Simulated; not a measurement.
**Molecular dynamics of BClH3N**

Input file:

```yaml
crystal:
  periodic: [false, false, false]
  atoms:
    - { symbol: B, position_ang: [-0.073979, 0.053555, -0.019462] }
    - { symbol: Cl, position_ang: [-0.019424, -0.435055, 1.693039] }
    - { symbol: H, position_ang: [0.938262, 0.430642, -0.546432] }
    - { symbol: "N", position_ang: [-1.272302, -0.002673, -0.718766] }
    - { symbol: H, position_ang: [-2.14473, -0.314252, -0.305982] }
    - { symbol: H, position_ang: [-1.342227, 0.267783, -1.692397] }
basis:
  gaussian: { orbitals: def2-SVP }
hamiltonian:
  xc: b3lyp
md:
  timestep: 2.0
  n_steps: 40
  ensemble: nve_milne
  temperature: 300.0
  initial_velocities: maxwell_boltzmann
  seed: 591720
```

Run as:

```bash
$ dft run input.yaml --threads 1 --pin off --max-ram 2048MiB --backend cpu --events-out ev --progress --plain --runs-dir out
```

It starts from a relaxed structure.

Output, in part (step lines, the closing report, with atoms numbered from 0):

```
md step     0: t =     0.00 fs  T =   300.0 K  F+E_penalty+E_count = -14735.16822559 eV  E_kin = 0.155112 eV  conserved = -14735.01311360 eV  (23 SCF iters)
md step     1: t =     2.00 fs  T =   213.8 K  F+E_penalty+E_count = -14735.10374624 eV  E_kin = 0.110541 eV  conserved = -14734.99320552 eV  (25 SCF iters)
md step     2: t =     4.00 fs  T =   242.1 K  F+E_penalty+E_count = -14735.10733304 eV  E_kin = 0.125167 eV  conserved = -14734.98216583 eV  (24 SCF iters)
md step     3: t =     6.00 fs  T =   119.6 K  F+E_penalty+E_count = -14735.07437837 eV  E_kin = 0.061838 eV  conserved = -14735.01254063 eV  (23 SCF iters)
md step     4: t =     8.00 fs  T =    69.1 K  F+E_penalty+E_count = -14735.03043215 eV  E_kin = 0.035722 eV  conserved = -14734.99470980 eV  (24 SCF iters)
md step     5: t =    10.00 fs  T =   173.7 K  F+E_penalty+E_count = -14735.01192194 eV  E_kin = 0.089802 eV  conserved = -14734.92211967 eV  (25 SCF iters)
md step     6: t =    12.00 fs  T =   253.0 K  F+E_penalty+E_count = -14735.08418216 eV  E_kin = 0.130821 eV  conserved = -14734.95336139 eV  (24 SCF iters)
md step     7: t =    14.00 fs  T =   143.8 K  F+E_penalty+E_count = -14735.08173013 eV  E_kin = 0.074348 eV  conserved = -14735.00738236 eV  (24 SCF iters)
md step     8: t =    16.00 fs  T =   233.8 K  F+E_penalty+E_count = -14734.99123788 eV  E_kin = 0.120865 eV  conserved = -14734.87037295 eV  (23 SCF iters)
md step     9: t =    18.00 fs  T =   411.2 K  F+E_penalty+E_count = -14735.10276018 eV  E_kin = 0.212582 eV  conserved = -14734.89017868 eV  (23 SCF iters)
md step    10: t =    20.00 fs  T =   153.5 K  F+E_penalty+E_count = -14735.09004021 eV  E_kin = 0.079388 eV  conserved = -14735.01065177 eV  (24 SCF iters)
md step    11: t =    22.00 fs  T =   116.8 K  F+E_penalty+E_count = -14735.03246192 eV  E_kin = 0.060388 eV  conserved = -14734.97207352 eV  (24 SCF iters)
md step    12: t =    24.00 fs  T =   241.1 K  F+E_penalty+E_count = -14735.06454376 eV  E_kin = 0.124642 eV  conserved = -14734.93990221 eV  (23 SCF iters)
md step    13: t =    26.00 fs  T =   236.5 K  F+E_penalty+E_count = -14735.01348257 eV  E_kin = 0.122255 eV  conserved = -14734.89122739 eV  (24 SCF iters)
md step    14: t =    28.00 fs  T =   335.9 K  F+E_penalty+E_count = -14735.09314470 eV  E_kin = 0.173672 eV  conserved = -14734.91947261 eV  (23 SCF iters)
md step    15: t =    30.00 fs  T =   193.9 K  F+E_penalty+E_count = -14735.11736327 eV  E_kin = 0.100245 eV  conserved = -14735.01711790 eV  (25 SCF iters)
md step    16: t =    32.00 fs  T =   211.1 K  F+E_penalty+E_count = -14735.09441373 eV  E_kin = 0.109167 eV  conserved = -14734.98524701 eV  (26 SCF iters)
md step    17: t =    34.00 fs  T =   267.9 K  F+E_penalty+E_count = -14735.08333709 eV  E_kin = 0.138503 eV  conserved = -14734.94483445 eV  (26 SCF iters)
md step    18: t =    36.00 fs  T =   209.9 K  F+E_penalty+E_count = -14735.05036936 eV  E_kin = 0.108541 eV  conserved = -14734.94182791 eV  (25 SCF iters)
md step    19: t =    38.00 fs  T =   271.8 K  F+E_penalty+E_count = -14735.07949323 eV  E_kin = 0.140521 eV  conserved = -14734.93897187 eV  (24 SCF iters)
md step    20: t =    40.00 fs  T =   241.3 K  F+E_penalty+E_count = -14735.02688139 eV  E_kin = 0.124786 eV  conserved = -14734.90209578 eV  (25 SCF iters)
md step    21: t =    42.00 fs  T =   258.5 K  F+E_penalty+E_count = -14735.06593183 eV  E_kin = 0.133657 eV  conserved = -14734.93227455 eV  (24 SCF iters)
md step    22: t =    44.00 fs  T =   156.4 K  F+E_penalty+E_count = -14735.08514229 eV  E_kin = 0.080865 eV  conserved = -14735.00427737 eV  (24 SCF iters)
md step    23: t =    46.00 fs  T =    78.5 K  F+E_penalty+E_count = -14735.03382155 eV  E_kin = 0.040568 eV  conserved = -14734.99325334 eV  (24 SCF iters)
md step    24: t =    48.00 fs  T =   156.0 K  F+E_penalty+E_count = -14735.05306331 eV  E_kin = 0.080659 eV  conserved = -14734.97240389 eV  (23 SCF iters)
md step    25: t =    50.00 fs  T =   244.5 K  F+E_penalty+E_count = -14735.01560428 eV  E_kin = 0.126421 eV  conserved = -14734.88918289 eV  (24 SCF iters)
md step    26: t =    52.00 fs  T =   364.6 K  F+E_penalty+E_count = -14735.10478174 eV  E_kin = 0.188528 eV  conserved = -14734.91625334 eV  (24 SCF iters)
md step    27: t =    54.00 fs  T =   213.1 K  F+E_penalty+E_count = -14735.11545385 eV  E_kin = 0.110197 eV  conserved = -14735.00525703 eV  (24 SCF iters)
md step    28: t =    56.00 fs  T =   275.4 K  F+E_penalty+E_count = -14735.04363084 eV  E_kin = 0.142387 eV  conserved = -14734.90124387 eV  (23 SCF iters)
md step    29: t =    58.00 fs  T =   476.4 K  F+E_penalty+E_count = -14735.12156369 eV  E_kin = 0.246310 eV  conserved = -14734.87525376 eV  (23 SCF iters)
md step    30: t =    60.00 fs  T =   175.1 K  F+E_penalty+E_count = -14735.09145692 eV  E_kin = 0.090511 eV  conserved = -14735.00094546 eV  (23 SCF iters)
md step    31: t =    62.00 fs  T =   144.4 K  F+E_penalty+E_count = -14735.06716739 eV  E_kin = 0.074672 eV  conserved = -14734.99249583 eV  (25 SCF iters)
md step    32: t =    64.00 fs  T =   204.4 K  F+E_penalty+E_count = -14735.06810773 eV  E_kin = 0.105707 eV  conserved = -14734.96240111 eV  (25 SCF iters)
md step    33: t =    66.00 fs  T =    87.4 K  F+E_penalty+E_count = -14735.01633690 eV  E_kin = 0.045204 eV  conserved = -14734.97113325 eV  (24 SCF iters)
md step    34: t =    68.00 fs  T =   186.0 K  F+E_penalty+E_count = -14735.06363475 eV  E_kin = 0.096155 eV  conserved = -14734.96747996 eV  (23 SCF iters)
md step    35: t =    70.00 fs  T =   158.8 K  F+E_penalty+E_count = -14735.08044679 eV  E_kin = 0.082117 eV  conserved = -14734.99832951 eV  (25 SCF iters)
md step    36: t =    72.00 fs  T =   145.5 K  F+E_penalty+E_count = -14735.07308783 eV  E_kin = 0.075208 eV  conserved = -14734.99787987 eV  (24 SCF iters)
md step    37: t =    74.00 fs  T =   230.5 K  F+E_penalty+E_count = -14735.04262222 eV  E_kin = 0.119164 eV  conserved = -14734.92345833 eV  (25 SCF iters)
md step    38: t =    76.00 fs  T =   302.6 K  F+E_penalty+E_count = -14735.07866873 eV  E_kin = 0.156459 eV  conserved = -14734.92220931 eV  (24 SCF iters)
md step    39: t =    78.00 fs  T =   182.9 K  F+E_penalty+E_count = -14735.07647094 eV  E_kin = 0.094590 eV  conserved = -14734.98188060 eV  (24 SCF iters)
md step    40: t =    80.00 fs  T =   160.5 K  F+E_penalty+E_count = -14734.95922133 eV  E_kin = 0.082986 eV  conserved = -14734.87623521 eV  (24 SCF iters)
Total energy: -14734.95942194 eV, -541.4997710419 hartree
Atom 0 at    -0.046980     0.048106    -0.037910 Å, force    -0.651796    -0.047624     0.750409 eV/Å
Atom 1 at    -0.032021    -0.432972     1.686998 Å, force     0.413918    -0.028847    -0.181943 eV/Å
Atom 2 at     0.831847     0.500645    -0.656945 Å, force     1.131309     0.224410    -0.028759 eV/Å
Atom 3 at    -1.253721    -0.017782    -0.683924 Å, force     0.074510     1.460384    -3.326071 eV/Å
Atom 4 at    -2.099826    -0.340514    -0.302806 Å, force    -1.338550    -0.529774     0.751593 eV/Å
Atom 5 at    -1.385446     0.419155    -1.658925 Å, force     0.370609    -1.078549     2.034772 eV/Å
Dipole moment:    -0.384495     0.072873    -0.429086 e Å
```

The run went to its last step. The conserved energy wandered by up to 23.8 meV per atom (net 22.8 meV per atom), which is poor conservation. A step of 2 fs is long for free X–H stretches (periods near 10 fs) and can bias their spread and the temperature. A run of 0.08 ps of so small a system gives no equilibrium averages.

The same pairs are bonded in the first frame and the last. Pairs count as bonded within 1.25 times the sum of covalent radii (0.12 Å more for H–H).

Last frame:

```xyz
6
Properties=species:S:1:pos:R:3
B -0.047 0.048 -0.038
Cl -0.032 -0.433 1.687
H 0.832 0.501 -0.657
N -1.254 -0.018 -0.684
H -2.100 -0.341 -0.303
H -1.385 0.419 -1.659
```

Time of the run: 62 s on 1 thread of Arm Neoverse V1 (shared host), peak memory 0.11 GiB.
